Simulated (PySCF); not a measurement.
CHF3, triplet, at the geometry of the source list (a higher spin typed on purpose: for a closed-shell molecule this is an excited state); PySCF with MP2/3-21G.

Here is a job for PySCF.
```python
from pyscf import gto, scf, mp

mol = gto.M(
    atom='''
F     1.09170000   -0.61180000   -0.38280000
C     0.00120000    0.00460000    0.05840000
F    -1.06050000   -0.69170000   -0.33100000
F    -0.05690000    1.20690000   -0.50290000
H     0.02450000    0.09200000    1.15840000
''',
    basis='3-21g',
    spin=2,
    verbose=5,
)

mf = scf.UHF(mol)
mf.kernel()

pt = mp.MP2(mf)
pt.kernel()
print('E(MP2) = %.10f' % pt.e_tot)
```

Problem. Predict the main parts of the log of this PySCF run.

Solution. 
```
PySCF version 2.14.0

[INPUT] verbose = 5
[INPUT] max_memory = 4000
[INPUT] num. atoms = 5
[INPUT] num. electrons = 34
[INPUT] charge = 0
[INPUT] spin (= nelec alpha-beta = 2S) = 2
[INPUT] symmetry False subgroup None
[INPUT] Mole.unit = angstrom
[INPUT] Symbol           X                Y                Z      unit          X                Y                Z       unit  Magmom
[...]
[INPUT] ---------------- BASIS SET ----------------
[INPUT] l, kappa, [nprim/nctr], expnt,             c_1 c_2 ...
[INPUT] F
[...]
                                62.2446           0.349308
                                13.434            0.709632
[...]
                                2.08617           1.22314
[...]
                                2.08617           0.852321
[...]
[INPUT] H
[...]
                                0.824547          0.904691
[...]
[INPUT] C
[...]
                                25.9109           0.358794
                                5.53335           0.700713
[...]
                                0.770545          1.21584
[...]
                                0.770545          0.860619
[...]
nuclear repulsion = 134.249340702609
number of shells = 22
number of NR pGTOs = 63
number of NR cGTOs = 38
basis = 3-21g
ecp = {}

******** <class 'pyscf.scf.uhf.UHF'> ********
method = UHF
initial guess = minao
damping factor = 0
level_shift factor = 0
DIIS = <class 'pyscf.scf.diis.CDIIS'>
diis_start_cycle = 1
diis_space = 8
diis_damp = 0
SCF conv_tol = 1e-09
SCF conv_tol_grad = None
SCF max_cycles = 50
direct_scf = True
direct_scf_tol = 1e-13
number electrons alpha = 18  beta = 16
Set gradient conv threshold to 3.16228e-05
E1 = -732.4976590044855  E2 = 262.8961692914397  Ecoul = 298.3678895640611  Exc = -35.47172027262138
init E= -335.352149010437
cond(S) = 94.84983403476092

  alpha mo_energy =
[-26.33147645 -26.32969237 -26.32968354 -11.23419752  -2.0369184
  -1.73991654  -1.73989074  -1.04820686  -0.82281872  -0.82146106
  -0.82145354  -0.67670639  -0.67669959  -0.62340321  -0.62339643
  -0.59758002  -0.4428727    0.27840645   0.335574     0.33560469
   0.38407589   0.94305955   0.94308333   1.00092766   1.16624902
   1.5053242    2.03153455   2.03155468   2.2473181    2.24732778
   2.26395446   2.26727877   2.39021418   2.39023275   2.47518527
   3.78749059   3.78757293   4.51379298]
  beta  mo_energy =
[-26.33147645 -26.32969237 -26.32968354 -11.23419752  -2.0369184
  -1.73991654  -1.73989074  -1.04820686  -0.82281872  -0.82146106
  -0.82145354  -0.67670639  -0.67669959  -0.62340321  -0.62339643
  -0.59758002  -0.4428727    0.27840645   0.335574     0.33560469
   0.38407589   0.94305955   0.94308333   1.00092766   1.16624902
   1.5053242    2.03153455   2.03155468   2.2473181    2.24732778
   2.26395446   2.26727877   2.39021418   2.39023275   2.47518527
   3.78749059   3.78757293   4.51379298]
multiplicity <S^2> = 2  2S+1 = 3
E1 = -730.4394381592086  E2 = 261.85214471889833  Ecoul = 297.58053418284146  Exc = -35.72838946394313
cycle= 1 E= -334.337952737701  delta_E= 1.01  |g|= 0.528  |ddm|= 7.27

  alpha mo_energy =
[-26.20918687 -26.2079714  -26.20789647 -11.86487893  -1.85395685
  -1.72287571  -1.7228113   -1.16317886  -0.96023753  -0.90759416
  -0.90757613  -0.75608663  -0.75608069  -0.71019735  -0.71017441
  -0.70933165  -0.68671961  -0.1820219    0.20814121   0.2081778
   0.29561307   0.71253146   0.71254344   0.80300622   0.98230052
   1.2829576    2.05951182   2.05953152   2.30029809   2.3003192
   2.30730339   2.31846494   2.4309339    2.43094579   2.49870177
   3.77801369   3.77805598   4.50103   ]
  beta  mo_energy =
[-26.19994821 -26.1987604  -26.1986839  -11.83287079  -1.81267898
  -1.68622889  -1.68616014  -1.00795791  -0.8712561   -0.87124851
  -0.86424503  -0.71274469  -0.71273564  -0.67699199  -0.67061852
  -0.67057051  -0.25483158   0.28248062   0.28251303   0.31064932
   0.34603794   0.73648792   0.73650075   0.83410705   1.11654537
   1.3555381    2.07544005   2.0754615    2.31248614   2.32781174
[...]
   0.40823038   0.82890563   0.82892548   0.88268145   1.01629365
   1.37886734   2.04487636   2.04489645   2.28367884   2.28369114
   2.29057856   2.31123377   2.4264274    2.42644673   2.48528675
   3.78740255   3.78748136   4.51083638]
  beta  mo_energy =
[-26.28496875 -26.28373805 -26.28373489 -11.45967731  -1.78133934
  -1.67928065  -1.67925274  -0.97156725  -0.85342978  -0.85342478
  -0.81403606  -0.71620687  -0.71618917  -0.69644819  -0.68857642
  -0.68856609  -0.14878295   0.36585814   0.36588347   0.38626633
   0.43172693   0.85475398   0.85477789   0.94560593   1.20143232
   1.47081164   2.06156262   2.06158414   2.29416202   2.30993694
   2.30995006   2.31720634   2.42942829   2.42944659   2.52327288
   3.80264519   3.80272233   4.52440435]
multiplicity <S^2> = 2.0094116  2S+1 = 3.0062678
E1 = -731.163749982677  E2 = 262.41188558719114  Ecoul = 298.0666624795017  Exc = -35.654776892310565
cycle= 11 E= -334.502523692877  delta_E= -1.48e-09  |g|= 1.46e-05  |ddm|= 0.000126
  alpha mo_energy =
[-26.29263636 -26.29140037 -26.29138952 -11.49401595  -1.80894764
  -1.70345258  -1.70342484  -1.09293246  -0.93433924  -0.87659442
  -0.87658984  -0.76641923  -0.76641071  -0.71185231  -0.71183936
  -0.70656096  -0.70270908  -0.15802934   0.312206     0.31223872
   0.40823201   0.82890485   0.82892404   0.88268156   1.01629005
   1.37886533   2.04487631   2.0448963    2.2836791    2.28369118
   2.29057823   2.31123376   2.42642841   2.42644564   2.48528662
   3.787404     3.7874785    4.51083607]
  beta  mo_energy =
[-26.28497068 -26.28374423 -26.28373239 -11.45967738  -1.78133975
  -1.6792829   -1.67925118  -0.9715676   -0.85343022  -0.85342538
  -0.81403695  -0.71620634  -0.7161893   -0.69644601  -0.68857966
  -0.68856608  -0.14878161   0.36585822   0.3658832    0.38626553
   0.43172641   0.85475386   0.85477704   0.94560535   1.20143148
   1.47081134   2.0615629    2.06158456   2.29416315   2.30993579
   2.30994969   2.31720604   2.42942929   2.42944554   2.52327183
   3.80264706   3.80272001   4.52440408]
multiplicity <S^2> = 2.0094118  2S+1 = 3.006268
E1 = -731.1637753433005  E2 = 262.41191094762246  Ecoul = 298.0666931839798  Exc = -35.654782236357335
cycle= 12 E= -334.502523693069  delta_E= -1.92e-10  |g|= 4.9e-06  |ddm|= 5.13e-05
  alpha mo_energy =
[-26.29263277 -26.29139614 -26.29138659 -11.49401906  -1.80894688
  -1.70345127  -1.70342396  -1.09293345  -0.93433867  -0.87659374
  -0.8765891   -0.76641773  -0.76640931  -0.71185079  -0.71183795
  -0.70656059  -0.70270766  -0.15803071   0.31220539   0.31223816
   0.40823197   0.82890381   0.82892308   0.88268106   1.01628824
   1.37886412   2.04487774   2.04489773   2.28368051   2.2836926
   2.29057954   2.31123506   2.42642962   2.42644708   2.48528787
   3.78740489   3.78747986   4.51083726]
  beta  mo_energy =
[-26.2849671  -26.28374    -26.2837295  -11.45968026  -1.78133898
  -1.67928163  -1.67925041  -0.9715668   -0.85342936  -0.8534245
  -0.81403654  -0.7162051   -0.71618798  -0.69644425  -0.68857888
  -0.6885658   -0.14878202   0.36585793   0.36588295   0.38626448
   0.43172666   0.8547529    0.85477614   0.9456048    1.20143016
   1.47081019   2.0615642    2.06158585   2.29416472   2.30993713
   2.30995091   2.31720731   2.4294305    2.42944699   2.52327272
   3.80264798   3.80272144   4.52440523]
multiplicity <S^2> = 2.0094118  2S+1 = 3.006268
E1 = -731.1637587338178  E2 = 262.411894338124  Ecoul = 298.0666736282197  Exc = -35.65477929009569
Extra cycle  E= -334.502523693085  delta_E= -1.57e-11  |g|= 2.41e-06  |ddm|= 1.7e-05
converged SCF energy = -334.502523693085  <S^2> = 2.0094118  2S+1 = 3.006268

******** <class 'pyscf.mp.ump2.UMP2'> ********
nocc = (np.int64(18), np.int64(16)), nmo = (38, 38)
transform (ia|jb) incore
E(UMP2) = -334.952820655622  E_corr = -0.450296962537107
E(SCS-UMP2) = -334.936532810886  E_corr = -0.434009117801599
E_corr(same-spin) = -0.122708350664919
E_corr(oppo-spin) = -0.327588611872188
E(MP2) = -334.9528206556
```
